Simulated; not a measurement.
Nudged elastic band run: FH$_{5}$Si

The input (input.yaml):

```yaml
crystal:
  periodic: [false, false, false]
  atoms:
    - { symbol: Si, position_ang: [0.312878, -0.000713, -0.191791] }
    - { symbol: H, position_ang: [0.022065, -0.003646, 1.27441] }
    - { symbol: H, position_ang: [1.786469, 0.000703, -0.353009] }
    - { symbol: H, position_ang: [-0.278688, 1.218754, -0.789883] }
    - { symbol: H, position_ang: [-0.276845, -1.218902, -0.794303] }
    - { symbol: F, position_ang: [-2.628377, 0.002958, 1.750559] }
    - { symbol: H, position_ang: [-1.703203, 0.000846, 1.744417] }
basis:
  gaussian: { orbitals: def2-TZVP }
hamiltonian:
  xc: pbe0
  dispersion: d4
neb:
  order_check: false
  images: 7
  f_tol: 0.05
  max_iterations: 60
  final_atoms:
    - { symbol: Si, position_ang: [-0.27850587, 0.00115943, -0.73238527] }
    - { symbol: H, position_ang: [-0.36828569, -0.00330741, 3.37998401] }
    - { symbol: H, position_ang: [0.93449294, -0.0003755, 0.11863083] }
    - { symbol: H, position_ang: [-0.32665044, 1.22105727, -1.57200649] }
    - { symbol: H, position_ang: [-0.32785904, -1.21684497, -1.57468092] }
    - { symbol: F, position_ang: [-1.56351816, 0.0007465, 0.2247407] }
    - { symbol: H, position_ang: [-0.83537473, -0.00243533, 2.79611714] }
  initial_path:
    images:
      - { positions_ang: [[0.312878, -0.000713, -0.191791], [0.022065, -0.003646, 1.27441], [1.786469, 0.000703, -0.353009], [-0.278688, 1.218754, -0.789883], [-0.276845, -1.218902, -0.794303], [-2.628377, 0.002958, 1.750559], [-1.703203, 0.000846, 1.744417]] }
      - { positions_ang: [[0.23958729, -0.00048744, -0.13839428], [-0.00285963, -0.00324836, 1.41310118], [1.6950197, 0.00048264, -0.36216966], [-0.3690361, 1.21223445, -0.71720375], [-0.36803348, -1.21170694, -0.72127902], [-2.42211864, 0.00239715, 1.44303617], [-1.53826014, 0.0003285, 1.72330936]] }
      - { positions_ang: [[0.16629658, -0.00026188, -0.08499756], [-0.02778425, -0.00285072, 1.55179235], [1.60357039, 0.00026227, -0.37133033], [-0.45938419, 1.20571491, -0.6445245], [-0.45922196, -1.20451188, -0.64825505], [-2.21586028, 0.0018363, 1.13551335], [-1.37331728, -0.00018901, 1.70220172]] }
      - { positions_ang: [[0.09300587, -3.632e-05, -0.03160083], [-0.05270888, -0.00245308, 1.69048353], [1.51212109, 4.191e-05, -0.38049099], [-0.54973229, 1.19919536, -0.57184524], [-0.55041044, -1.19731682, -0.57523107], [-2.00960193, 0.00127545, 0.82799052], [-1.20837442, -0.00070651, 1.68109409]] }
      - { positions_ang: [[0.01971516, 0.00018924, 0.02179589], [-0.0776335, -0.00205543, 1.82917471], [1.42067178, -0.00017845, -0.38965166], [-0.64008039, 1.19267582, -0.49916599], [-0.64159891, -1.19012176, -0.50220709], [-1.80334357, 0.00071461, 0.52046769], [-1.04343156, -0.00122401, 1.65998645]] }
      - { positions_ang: [[-0.0548401, 0.00043179, -0.1667494], [-0.15029655, -0.00236843, 2.21687703], [1.29912707, -0.00022772, -0.26258103], [-0.5617229, 1.19977118, -0.76737612], [-0.56316395, -1.19680256, -0.77032555], [-1.74338722, 0.00072258, 0.44653595], [-0.99141735, -0.00152684, 1.94401912]] }
      - { positions_ang: [[-0.12939536, 0.00067434, -0.35529469], [-0.2229596, -0.00268142, 2.60457936], [1.17758236, -0.00027698, -0.13551041], [-0.48336542, 1.20686654, -1.03558624], [-0.48472898, -1.20348336, -1.03844401], [-1.68343087, 0.00073055, 0.3726042], [-0.93940315, -0.00182967, 2.22805179]] }
      - { positions_ang: [[-0.20395061, 0.00091688, -0.54383998], [-0.29562264, -0.00299441, 2.99228169], [1.05603765, -0.00032624, -0.00843979], [-0.40500793, 1.2139619, -1.30379637], [-0.40629401, -1.21016416, -1.30656246], [-1.62347452, 0.00073853, 0.29867245], [-0.88738894, -0.0021325, 2.51208447]] }
      - { positions_ang: [[-0.27850587, 0.00115943, -0.73238527], [-0.36828569, -0.00330741, 3.37998401], [0.93449294, -0.0003755, 0.11863083], [-0.32665044, 1.22105727, -1.57200649], [-0.32785904, -1.21684497, -1.57468092], [-1.56351816, 0.0007465, 0.2247407], [-0.83537473, -0.00243533, 2.79611714]] }
```

Command:

```bash
$ dft run input.yaml --threads 2 --pin off --max-ram 3072MiB --backend cpu --events-out ev --progress --plain --runs-dir out
```

Output, in part (warnings, iteration lines, the closing report on the highest movable image, with atoms numbered from 0):

```
NEB end point (image 0): max|allowed force component| = 3.687e-3 eV/Å (the criterion of neb.relax_end_points is 1.000e-2)
NEB end point (image 8): max|allowed force component| = 3.032e-2 eV/Å (the criterion of neb.relax_end_points is 1.000e-2)
NEB iter   1: max|band force component| = 6.696e0 eV/Å  barrier→ = 2.7523 eV  barrier← = 3.7515 eV  Δτ_max = 0.2000 Å  (197 SCF iters)
NEB iter   2: max|band force component| = 3.497e0 eV/Å  barrier→ = 1.7349 eV  barrier← = 2.7340 eV  Δτ_max = 0.2000 Å  (203 SCF iters)
NEB iter   3: max|band force component| = 1.514e0 eV/Å  barrier→ = 1.1249 eV  barrier← = 2.1241 eV  Δτ_max = 0.2000 Å  (192 SCF iters)
NEB iter   4: max|band force component| = 1.129e0 eV/Å  barrier→ = 1.3182 eV  barrier← = 2.3174 eV  Δτ_max = 0.1218 Å  (185 SCF iters)
NEB iter   5: max|band force component| = 1.137e0 eV/Å  barrier→ = 1.3837 eV  barrier← = 2.3828 eV  Δτ_max = 0.0577 Å  (178 SCF iters)
NEB iter   6: max|band force component| = 5.578e-1 eV/Å  barrier→ = 1.3591 eV  barrier← = 2.3583 eV  Δτ_max = 0.0293 Å  (181 SCF iters)
NEB iter   7: max|band force component| = 4.669e-1 eV/Å  barrier→ = 1.3456 eV  barrier← = 2.3448 eV  CI = image 3  Δτ_max = 0.0605 Å  (171 SCF iters)
NEB iter   8: max|band force component| = 6.297e-1 eV/Å  barrier→ = 1.3567 eV  barrier← = 2.3559 eV  CI = image 3  Δτ_max = 0.0237 Å  (183 SCF iters)
NEB iter   9: max|band force component| = 1.914e-1 eV/Å  barrier→ = 1.3573 eV  barrier← = 2.3565 eV  CI = image 3  Δτ_max = 0.0044 Å  (168 SCF iters)
NEB iter  10: max|band force component| = 1.643e-1 eV/Å  barrier→ = 1.3562 eV  barrier← = 2.3553 eV  CI = image 3  Δτ_max = 0.0097 Å  (137 SCF iters)
NEB iter  11: max|band force component| = 3.652e-2 eV/Å  barrier→ = 1.3553 eV  barrier← = 2.3544 eV  CI = image 3  Δτ_max = 0.0000 Å  (311 SCF iters)
Total energy: -10669.65165961 eV, -392.1024663412 hartree
Atom 0 at    -0.180891     0.000340    -0.034982 Å, force     0.009952    -0.000127     0.020956 eV/Å
Atom 1 at     0.028375    -0.001677     1.649504 Å, force    -0.002002     0.000105    -0.017221 eV/Å
Atom 2 at     1.316312    -0.000732    -0.036753 Å, force     0.004371     0.000027    -0.003910 eV/Å
Atom 3 at    -0.541237     1.275428    -0.686906 Å, force    -0.001298     0.000682    -0.000757 eV/Å
Atom 4 at    -0.542990    -1.272546    -0.690243 Å, force    -0.001271    -0.000666    -0.000770 eV/Å
Atom 5 at    -1.903181     0.000225     0.854799 Å, force    -0.012072     0.000118    -0.001580 eV/Å
Atom 6 at    -0.942089    -0.001037     1.584982 Å, force     0.002321    -0.000138     0.003282 eV/Å
Dipole moment:     0.218087    -0.000192     0.080662 e Å
```

It converged. A vibrational analysis at the climbing image gives one clearly imaginary mode, 1132i cm⁻¹: a first-order saddle point. The orbitals stay closed-shell, which can raise the energy where a bond breaks towards radicals; this wasn't checked here.

Final band (atoms are numbered from 1 in the order of the input):

| image | path coordinate (Å) | energy (kJ/mol) | Si1–H2 (Å) | F6–H7 (Å) | Si1–F6 (Å) |
| --- | --- | --- | --- | --- | --- |
| 0 | 0.00 | 0.0 | 1.49 | 0.93 | 3.52 |
| 1 | 0.62 | 3.1 | 1.50 | 0.93 | 3.03 |
| 2 | 1.24 | 40.0 | 1.53 | 0.95 | 2.44 |
| 3 | 1.85 | 130.8 | 1.70 | 1.21 | 1.94 |
| 4 | 2.45 | 32.4 | 2.06 | 1.66 | 1.67 |
| 5 | 3.06 | -48.7 | 2.51 | 1.94 | 1.61 |
| 6 | 3.66 | -86.5 | 2.99 | 2.25 | 1.60 |
| 7 | 4.26 | -95.3 | 3.57 | 2.56 | 1.60 |
| 8 | 4.86 | -96.4 | 4.11 | 2.67 | 1.60 |

Time of the run: 81 s on 2 threads of Arm Neoverse V1, with other jobs on the host, peak memory 0.15 GiB.
